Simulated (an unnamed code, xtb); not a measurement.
One start relaxed at several levels (xtb for GFN2-xTB, else the unnamed code in def2-TZVP; correlated levels with the program's default frozen cores; the unnamed code runs unrestricted): H3Si (intended: SMILES [SiH3]), bond Si1-H3 stretched by 0.5 A.

```xyz
4

Si     0.0867     0.0990     0.2761
H     -1.1945    -0.3345     0.8048
H     -0.0174     1.1499    -1.3643
H      1.1252    -0.9146     0.2834
```
Charge 0, spin multiplicity 2.

Bonds are judged by distance (1.2 times the sum of covalent radii, 1.32 for bridging hydrogen, 1.5 where pieces are held stiffly; atoms across a flat four-ring of two O, N, S or halogen bridges, and doubly bridged s-block atoms, are not joined).

The multiplicity alone is fixed; the levels may sit in different spatial states.

| level | first stationary point | lowering from it (kcal/mol) | final structure | point group | Si–H bonds (Å) | lowest mode (cm⁻¹) | rough cost (core-s, shared machine) |
|---|---|---|---|---|---|---|---|
| GFN2-xTB | minimum | 0.0 | same bonds | C3v | 1.449 | 492 | - |
| HF | minimum | 0.0 | same bonds | C3v | 1.476 | 885 | 2 |
| CAM-B3LYP | minimum | 0.0 | same bonds | C3v | 1.479 | 780 | 6 |
| MP2 | minimum | 0.0 | same bonds | C3v | 1.477 | 800 | 5 |
| CCSD(T) | minimum | 0.0 | same bonds | C3v | 1.482 | 773 | 30 |

GFN2-xTB: This xTB method has no spin polarisation; the multiplicity only sets the occupations.
HF, CAM-B3LYP: At the end point <S²> = 0.75.
MP2, CCSD(T): At the end point <S²> of the reference = 0.75.
